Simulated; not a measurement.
HS, SMILES `[SH+]` (charge 1, multiplicity 3).

Cartesian coordinates (Å):
```xyz
2

S      0.6855     0.0000     0.0000
H     -0.6855     0.0000     0.0000
```
Charge +1, spin multiplicity 3.

Task: Give the CASSCF energy (equal to the ROHF energy here, since a triplet with two electrons in two orbitals is a single configuration) and the corrected energy for frozen-core SC-NEVPT2@CASSCF(2e,2o)/cc-pVTZ // B3LYP-D3(BJ)/def2-TZVP.

Result: 
```yaml
CASSCF energy: -397.7600 Ha
corrected_energy: -397.8861 Ha
```
